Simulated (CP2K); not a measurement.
# BH2F (SMILES BF): PM6

Aim: the energy change on altering one bond length of BH2F at PM6, from 2 runs. 

The results are computed with CP2K 2026.2.

## Step 1: The structure to begin with

BH2F has 4 atoms, charge 0, and is taken as a singlet. As SMILES, `BF`. The shape is that of a PBE0-D4/def2-TZVP optimisation.

Bond lengths: B1–F2 1.317 Å, B1–H3 1.197 Å, B1–H4 1.198 Å. Angles: F2–B1–H3 117.8°, F2–B1–H4 117.8°, H3–B1–H4 124.4°.

## Step 2: The energy at PM6

Contents of job.inp:

```
&GLOBAL
 PROJECT job
 RUN_TYPE ENERGY
 PRINT_LEVEL MEDIUM
&END
&FORCE_EVAL
 METHOD QS
 &DFT
  CHARGE 0
  MULTIPLICITY 1
  &QS
   METHOD PM6
   EPS_DEFAULT 1.0E-10
   &SE
    &COULOMB
     CUTOFF [angstrom] 50
     RC_RANGE [angstrom] 0
    &END
    &EXCHANGE
     CUTOFF [angstrom] 50
     RC_RANGE [angstrom] 0
    &END
   &END
  &END
  &POISSON
   PERIODIC NONE
   POISSON_SOLVER ANALYTIC
  &END
  # self-consistent field
  &SCF
   SCF_GUESS ATOMIC
   EPS_SCF 1.0E-07
   MAX_SCF 150
   ADDED_MOS 2
   &DIAGONALIZATION
    ALGORITHM STANDARD
   &END
   &MIXING
    METHOD DIRECT_P_MIXING
    ALPHA 0.4
   &END
  &END
  # extra output
  &PRINT
   &MOMENTS
    PERIODIC F
    REFERENCE COM
    MAX_MOMENT 1
   &END
   &MO ON
    ENERGIES T
    OCCUPATION_NUMBERS T
    NDIGITS 6
    &EACH
     QS_SCF 0
    &END
    ADD_LAST NUMERIC
   &END
   &HIRSHFELD OFF
   &END
  &END
 &END
 &SUBSYS
  &CELL
   ABC [angstrom] 12.1 11.5 11.5
   PERIODIC NONE
  &END
  &COORD
   B     -0.027300    -0.004000    -0.030800
   F      1.061200    -0.296700     0.649900
   H     -1.012500    -0.649100     0.186200
   H      0.034200     0.889600    -0.825600
  &END
  &TOPOLOGY
   &CENTER_COORDINATES
   &END
  &END
 &END
&END
```

Launch:

```bash
$ OMP_NUM_THREADS=1 cp2k.psmp job.inp > job.out
```

Standard output:

```text
CP2K| version string:                                       CP2K version 2026.2
[...]
 GLOBAL| Method name                                                        CP2K
[...]
 GLOBAL| Run type                                                         ENERGY
[...]
                             - Atoms:                                          4
[...]
                             - Spherical basis functions:                     10
[...]
 Number of electrons:                                                         12
[...]
     1 P_Mix/Diag. 0.40E+00    0.0     0.65398159       -18.2533140050 -1.83E+01
[...]
    17 DIIS/Diag.  0.57E-07    0.0     0.00000006       -20.3725452530 -5.33E-14
  *** SCF run converged in    17 steps ***
  Core-core repulsion energy [eV]:                            303.17945321152115
  Core Hamiltonian energy [eV]:                              -913.17158765028250
  Two-electron integral energy [eV]:                          111.25397084875112
  Electronic energy [eV]:                                    -857.54460222590694
  Total energy [eV]:                                         -554.36514901438579
  Atomic reference energy [eV]:                               551.41055310338345
  Heat of formation [kcal/mol]:                               -68.13460572789459
[...]
 SE_DIPOLE| Moment [Debye]          0.99316184      -0.26697806       0.62096375
 SE_DIPOLE| Derivative [a.u.]       0.00000000       0.00000000       0.00000000
 ENERGY| Total FORCE_EVAL ( QS ) energy [hartree]            -20.372545252997757
[...]
```

It took 0.22 s on 1 thread of Arm Neoverse V2, shared host.

## Step 3: The distorted shape, same level

Contents of qs.inp:

```
&GLOBAL
    PROJECT qs
    RUN_TYPE ENERGY
    PRINT_LEVEL MEDIUM
&END GLOBAL

&FORCE_EVAL
    METHOD QS
    &DFT
        &QS
            METHOD PM6
            EPS_DEFAULT 1.0E-10
            &SE
                &COULOMB
                    CUTOFF [angstrom] 50
                    RC_RANGE [angstrom] 0
                &END COULOMB
                &EXCHANGE
                    CUTOFF [angstrom] 50
                    RC_RANGE [angstrom] 0
                &END EXCHANGE
            &END SE
        &END QS
        &POISSON
            PERIODIC NONE
            POISSON_SOLVER ANALYTIC
        &END POISSON
        &SCF
            SCF_GUESS ATOMIC
            EPS_SCF 1.0E-07
            MAX_SCF 150
            ADDED_MOS 2
            &DIAGONALIZATION
                ALGORITHM STANDARD
            &END DIAGONALIZATION
            &MIXING
                METHOD DIRECT_P_MIXING
                ALPHA 0.4
            &END MIXING
        &END SCF
        &PRINT
            &MOMENTS
                PERIODIC F
                REFERENCE COM
                MAX_MOMENT 1
            &END MOMENTS
            &MO ON
                ENERGIES T
                OCCUPATION_NUMBERS T
                NDIGITS 6
                &EACH
                    QS_SCF 0
                &END EACH
                ADD_LAST NUMERIC
            &END MO
            &HIRSHFELD OFF
            &END HIRSHFELD
        &END PRINT
    &END DFT
    &SUBSYS
        &CELL
            ABC 12.2 11.6 11.5
            PERIODIC NONE
        &END CELL
        &COORD
            B      0.120516     0.092789    -0.063358
            F      1.209016    -0.199911     0.617342
            H     -1.012500    -0.649100     0.186200
            H      0.182016     0.986389    -0.858158
        &END COORD
        &TOPOLOGY
            &CENTER_COORDINATES
            &END CENTER_COORDINATES
        &END TOPOLOGY
    &END SUBSYS
&END FORCE_EVAL
```

Launch:

```bash
$ OMP_NUM_THREADS=1 cp2k.psmp -i qs.inp > qs.out 2>&1
```

Standard output:

```text
CP2K| version string:                                       CP2K version 2026.2
[...]
 GLOBAL| Method name                                                        CP2K
[...]
 GLOBAL| Run type                                                         ENERGY
[...]
                             - Atoms:                                          4
[...]
                             - Spherical basis functions:                     10
[...]
 Number of electrons:                                                         12
[...]
     1 P_Mix/Diag. 0.40E+00    0.0     0.65101608       -18.2965477329 -1.83E+01
[...]
    18 DIIS/Diag.  0.38E-07    0.0     0.00000005       -20.3576031746 -4.97E-14
  *** SCF run converged in    18 steps ***
  Core-core repulsion energy [eV]:                            297.88601846938309
  Core Hamiltonian energy [eV]:                              -911.90850026250564
  Two-electron integral energy [eV]:                          120.12785481701377
  Electronic energy [eV]:                                    -851.84457285399878
  Total energy [eV]:                                         -553.95855438461558
  Atomic reference energy [eV]:                               551.41055310338345
  Heat of formation [kcal/mol]:                               -58.75831007700544
[...]
 SE_DIPOLE| Moment [Debye]          0.99892266      -0.26509174       0.62142416
 SE_DIPOLE| Derivative [a.u.]       0.00000000       0.00000000       0.00000000
 ENERGY| Total FORCE_EVAL ( QS ) energy [hartree]            -20.357603174641380
[...]
```

Wall time 0.22 s (1 thread of Arm Neoverse V2, shared host).

## Step 4: Summary of results

At PM6:

| quantity | value |
| --- | --- |
| first shape: total energy | -20.37255 Eh |
| first shape: dipole moment | 1.20 D |
| first shape: HOMO energy | -11.38 eV |
| first shape: LUMO energy | 0.28 eV |
| first shape: HOMO–LUMO gap | 11.67 eV |
| first shape: heat of formation | -68.1 kcal/mol |
| distorted shape: total energy | -20.35760 Eh |
| distorted shape: dipole moment | 1.21 D |
| distorted shape: HOMO energy | -11.01 eV |
| distorted shape: LUMO energy | 0.28 eV |
| distorted shape: HOMO–LUMO gap | 11.29 eV |
| distorted shape: heat of formation | -58.8 kcal/mol |
| energy change with the B1–H3 bond stretched from 1.197 to 1.377 Å | 0.407 eV |

**Reading.** With the B1–H3 bond stretched from 1.197 to 1.377 Å the energy rises by 0.41 eV (9.4 kcal/mol). The first shape isn't relaxed at this level, so the change isn't measured from a minimum.
